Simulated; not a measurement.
Grey tin (α-Sn), treated with HSE06 (plane waves, PAW).

An unreconstructed slab of the (111) face, relaxed under r²SCAN and not again under HSE06, has 6 atoms (three bilayers), two equal faces of 18.676 Å² each and an energy of -36168.2959 eV. A bulk cell of 6 atoms with the same orientation and in-plane k mesh has -36170.1467 eV. Energies are extrapolated to zero smearing. The slab was run without spin polarisation, so a magnetic order of its dangling bonds, which could lower the surface energy, was not tried.

Numerical settings: plane-wave cutoff 500 eV, 6×6×1 k mesh (along the axes of the cell as run), Fermi–Dirac smearing 0.1 eV, scalar-relativistic PAW data made under PBE.

Worked out: γ = (E_slab − N E_bulk per atom)/2A = [-36168.2959 − 6 × (-36170.1467/6)]/(2 × 18.676) = 0.0496 eV/Å². With 16.022 J/m² per eV/Å² this is 0.79 J/m², or 0.93 eV per surface cell and face.

Note: exact exchange on metals is sensitive to the k mesh and can open a false gap; the run warned that the count of filled bands differs between k points; the run warned that its SCF threshold was loose for the stress; the run warned that its exchange threshold was loose for the stress.
